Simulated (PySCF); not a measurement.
**BCCD(T)/STO-3G run of AlH3Cl− (SMILES [AlH3-][Cl])**

What is the energy change on altering one bond length of AlH3Cl− at BCCD(T)/STO-3G? The job is set up through a Python script.

The results are computed with PySCF 2.14.0.

12 further runs of the same task are left out: 1 that didn't finish, 11 set aside as unsound or not needed.

## (1) The system as given

AlH3Cl− has 5 atoms, charge -1, and is taken as a singlet. SMILES: `[AlH3-][Cl]`. Geometry: a GFN2-xTB relaxation, a rough one for these elements and not checked as a minimum.

Bond lengths: Al1–Cl2 2.098 Å, Al1–H3 1.609 Å, Al1–H4 1.608 Å, Al1–H5 1.608 Å. Angles: Cl2–Al1–H3 107.0°, Cl2–Al1–H4 107.0°, Cl2–Al1–H5 107.1°, H3–Al1–H4 111.8°, H3–Al1–H5 111.7°, H4–Al1–H5 111.8°.

## (2) The energy at BCCD(T)/STO-3G

job.py reads:

```python
# [AlH3-][Cl]
from pyscf import gto, scf, cc
from pyscf.cc.bccd import bccd_kernel_

system = gto.Mole()
system.atom = [
    ('Al', (0.109160, -0.000440, -0.082500)),
    ('Cl', (-1.562720, -0.002110, 1.184250)),
    ('H', (0.226090, 1.478490, -0.704190)),
    ('H', (-0.160190, -1.106410, -1.218300)),
    ('H', (1.387660, -0.369540, 0.820730)),
]
system.verbose = 3
system.charge = -1
system.max_memory = 1860
system.spin = 0
system.basis = 'sto-3g'
system.build()

mf = scf.RHF(system)
mf.conv_tol = 1e-10
mf.kernel()
if not mf.converged:
    mf = mf.newton().run(mf.mo_coeff, mf.mo_occ)

mycc = cc.CCSD(mf, frozen=10).run()
mycc = bccd_kernel_(mycc, diis=True)
e_t = mycc.ccsd_t()
e_tot = mycc.e_tot + e_t
print('Final energy', e_tot)
```

On the command line:

```console
$ OMP_NUM_THREADS=1 python job.py
```

Standard output:

```text
converged SCF energy = -695.309688128955
E(CCSD) = -695.3617883954128  E_corr = -0.05210026645736402
BCCD loop starts.

******** <class 'pyscf.cc.ccsd.CCSD'> ********
CC2 = 0
CCSD nocc = 7, nmo = 11
frozen orbitals 10
max_cycle = 50
direct = 0
conv_tol = 1e-07
conv_tol_normt = 1e-05
diis_space = 6
diis_start_cycle = 0
diis_start_energy_diff = 1e+09
Init E_corr(CCSD) = -0.051884555521793
cycle = 1  E_corr(CCSD) = -0.0534068517282588  dE = -0.00152229621  norm(t1,t2) = 0.0202495
cycle = 2  E_corr(CCSD) = -0.053178408560619  dE = 0.000228443168  norm(t1,t2) = 0.00347797
cycle = 3  E_corr(CCSD) = -0.0530106912762642  dE = 0.000167717284  norm(t1,t2) = 0.00092003
cycle = 4  E_corr(CCSD) = -0.0529668629589901  dE = 4.38283173e-05  norm(t1,t2) = 0.000131879
cycle = 5  E_corr(CCSD) = -0.0529610234947393  dE = 5.83946425e-06  norm(t1,t2) = 2.2105e-05
cycle = 6  E_corr(CCSD) = -0.052960656883979  dE = 3.6661076e-07  norm(t1,t2) = 4.2243e-06
cycle = 7  E_corr(CCSD) = -0.0529606217052491  dE = 3.51787299e-08  norm(t1,t2) = 1.25286e-06
CCSD converged
E(CCSD) = -695.3617047982925  E_corr = -0.05296062170524911
BCC iter:    0  E:    -695.361704798293  dE:    8.360e-05  |t1|:    2.875e-03

******** <class 'pyscf.cc.ccsd.CCSD'> ********
CC2 = 0
CCSD nocc = 7, nmo = 11
frozen orbitals 10
max_cycle = 50
direct = 0
conv_tol = 1e-07
conv_tol_normt = 1e-05
diis_space = 6
diis_start_cycle = 0
diis_start_energy_diff = 1e+09
Init E_corr(CCSD) = -0.0528606876419444
cycle = 1  E_corr(CCSD) = -0.052706325692311  dE = 0.00015436195  norm(t1,t2) = 0.00238222
cycle = 2  E_corr(CCSD) = -0.0527341404021387  dE = -2.78147098e-05  norm(t1,t2) = 0.000417281
cycle = 3  E_corr(CCSD) = -0.052754928040525  dE = -2.07876384e-05  norm(t1,t2) = 0.000109713
cycle = 4  E_corr(CCSD) = -0.0527605468300569  dE = -5.61878953e-06  norm(t1,t2) = 1.56442e-05
cycle = 5  E_corr(CCSD) = -0.0527610006414904  dE = -4.53811433e-07  norm(t1,t2) = 2.07786e-06
cycle = 6  E_corr(CCSD) = -0.0527610419174359  dE = -4.12759455e-08  norm(t1,t2) = 4.60443e-07
CCSD converged
E(CCSD) = -695.3617140496536  E_corr = -0.05276104191743595
BCC iter:    1  E:    -695.361714049654  dE:   -9.251e-06  |t1|:    1.089e-05

******** <class 'pyscf.cc.ccsd.CCSD'> ********
CC2 = 0
CCSD nocc = 7, nmo = 11
frozen orbitals 10
max_cycle = 50
direct = 0
conv_tol = 1e-07
conv_tol_normt = 1e-05
diis_space = 6
diis_start_cycle = 0
diis_start_energy_diff = 1e+09
Init E_corr(CCSD) = -0.0527611394632861
cycle = 1  E_corr(CCSD) = -0.0527613299939408  dE = -1.90530655e-07  norm(t1,t2) = 8.59155e-06
cycle = 2  E_corr(CCSD) = -0.0527613371695997  dE = -7.17565894e-09  norm(t1,t2) = 1.89035e-06
CCSD converged
E(CCSD) = -695.361714108203  E_corr = -0.05276133716959971
BCC iter:    2  E:    -695.361714108203  dE:   -5.855e-08  |t1|:    6.756e-07
CCSD(T) correction = -0.000406089632957272
Final energy -695.3621201978362
```

Run time: 1.2 s. Hardware: 1 thread of Arm Neoverse N1, shared host; peak memory 0.1 GiB.

## (3) The distorted shape at the same level

input.xyz reads:

```xyz
5
AlClH3
Al     0.085778    -0.296180     0.041819
Cl    -1.586102    -0.297850     1.308569
H      0.226090     1.478490    -0.704190
H     -0.183572    -1.402150    -1.093981
H      1.364278    -0.665280     0.945049
```

run.py reads:

```python
from pyscf import gto, scf, cc
from pyscf.cc.bccd import bccd_kernel_

mol = gto.M(
    atom='input.xyz',
    verbose=3,
    max_memory=1860,
    spin=0,
    basis='sto-3g',
    charge=-1,
)

mf = scf.RHF(mol)
mf.conv_tol = 1e-10
mf.kernel()
if not mf.converged:
    mf = mf.newton().run(mf.mo_coeff, mf.mo_occ)

mycc = cc.CCSD(mf, frozen=10).run()
mycc = bccd_kernel_(mycc, diis=True)
e_t = mycc.ccsd_t()
etot = mycc.e_tot + e_t
print('E(%s) = %.9f' % ('BCCD(T)', etot))
```

On the command line:

```console
$ OMP_NUM_THREADS=1 python run.py
```

Standard output:

```text
converged SCF energy = -695.262479770188
E(CCSD) = -695.3225199895786  E_corr = -0.06004021939032464
BCCD loop starts.

******** <class 'pyscf.cc.ccsd.CCSD'> ********
CC2 = 0
CCSD nocc = 7, nmo = 11
frozen orbitals 10
max_cycle = 50
direct = 0
conv_tol = 1e-07
conv_tol_normt = 1e-05
diis_space = 6
diis_start_cycle = 0
diis_start_energy_diff = 1e+09
Init E_corr(CCSD) = -0.0595370064600182
cycle = 1  E_corr(CCSD) = -0.0625312472404928  dE = -0.00299424078  norm(t1,t2) = 0.031667
cycle = 2  E_corr(CCSD) = -0.0621107627078647  dE = 0.000420484533  norm(t1,t2) = 0.00511693
cycle = 3  E_corr(CCSD) = -0.0617913474928207  dE = 0.000319415215  norm(t1,t2) = 0.00179598
cycle = 4  E_corr(CCSD) = -0.061707036352904  dE = 8.43111399e-05  norm(t1,t2) = 0.000372107
cycle = 5  E_corr(CCSD) = -0.0617058999304681  dE = 1.13642244e-06  norm(t1,t2) = 5.64772e-05
cycle = 6  E_corr(CCSD) = -0.0617078847211437  dE = -1.98479068e-06  norm(t1,t2) = 1.4769e-05
cycle = 7  E_corr(CCSD) = -0.0617082862817191  dE = -4.01560575e-07  norm(t1,t2) = 3.38725e-06
cycle = 8  E_corr(CCSD) = -0.0617083301933646  dE = -4.39116455e-08  norm(t1,t2) = 7.97135e-07
CCSD converged
E(CCSD) = -695.3223747376223  E_corr = -0.06170833019336465
BCC iter:    0  E:    -695.322374737622  dE:    1.453e-04  |t1|:    5.387e-03

******** <class 'pyscf.cc.ccsd.CCSD'> ********
CC2 = 0
CCSD nocc = 7, nmo = 11
frozen orbitals 10
max_cycle = 50
direct = 0
conv_tol = 1e-07
conv_tol_normt = 1e-05
diis_space = 6
diis_start_cycle = 0
diis_start_energy_diff = 1e+09
Init E_corr(CCSD) = -0.0614794995508158
cycle = 1  E_corr(CCSD) = -0.0611223241634199  dE = 0.000357175387  norm(t1,t2) = 0.0045099
cycle = 2  E_corr(CCSD) = -0.0611865413225882  dE = -6.42171592e-05  norm(t1,t2) = 0.000751711
cycle = 3  E_corr(CCSD) = -0.0612354995184234  dE = -4.89581958e-05  norm(t1,t2) = 0.000267059
cycle = 4  E_corr(CCSD) = -0.061247969551873  dE = -1.24700334e-05  norm(t1,t2) = 5.43617e-05
cycle = 5  E_corr(CCSD) = -0.0612478438275966  dE = 1.25724276e-07  norm(t1,t2) = 7.32055e-06
cycle = 6  E_corr(CCSD) = -0.0612475400372086  dE = 3.03790388e-07  norm(t1,t2) = 2.08109e-06
cycle = 7  E_corr(CCSD) = -0.0612474942139423  dE = 4.58232663e-08  norm(t1,t2) = 4.44252e-07
CCSD converged
E(CCSD) = -695.3223941563307  E_corr = -0.06124749421394227
BCC iter:    1  E:    -695.322394156331  dE:   -1.942e-05  |t1|:    1.130e-05

******** <class 'pyscf.cc.ccsd.CCSD'> ********
CC2 = 0
CCSD nocc = 7, nmo = 11
frozen orbitals 10
max_cycle = 50
direct = 0
conv_tol = 1e-07
conv_tol_normt = 1e-05
diis_space = 6
diis_start_cycle = 0
diis_start_energy_diff = 1e+09
Init E_corr(CCSD) = -0.0612474767572402
cycle = 1  E_corr(CCSD) = -0.061247481187248  dE = -4.43000784e-09  norm(t1,t2) = 9.48526e-06
CCSD converged
E(CCSD) = -695.3223941615812  E_corr = -0.061247481187248
BCC iter:    2  E:    -695.322394161581  dE:   -5.251e-09  |t1|:    2.059e-06
CCSD(T) correction = -0.000588814917740563
E(BCCD(T)) = -695.322982976
```

It took 1.2 s on 1 thread of Arm Neoverse N1, shared host; peak memory 0.1 GiB.

## (4) Outcome

Level: BCCD(T)/STO-3G, 10 core orbitals frozen.

```
                                                          quantity          value
                                         first shape: total energy  -695.36212 Eh
         first shape: correlation energy (10 core orbitals frozen)      -52.4 mEh
                                       first shape: (T) correction      -0.41 mEh
                                     distorted shape: total energy  -695.32298 Eh
     distorted shape: correlation energy (10 core orbitals frozen)      -60.5 mEh
                                   distorted shape: (T) correction      -0.59 mEh
energy change with the Al1–H3 bond stretched from 1.609 to 1.930 Å       1.065 eV
```

What this shows: With the Al1–H3 bond stretched from 1.609 to 1.930 Å the energy rises by 1.06 eV (103 kJ/mol). The first shape isn't relaxed at this level, so the change isn't measured from a minimum. The minimal basis adds a large error of its own. The triples (first shape) make up 0.8 % of the correlation energy. The triples (distorted shape) make up 1.0 % of the correlation energy.
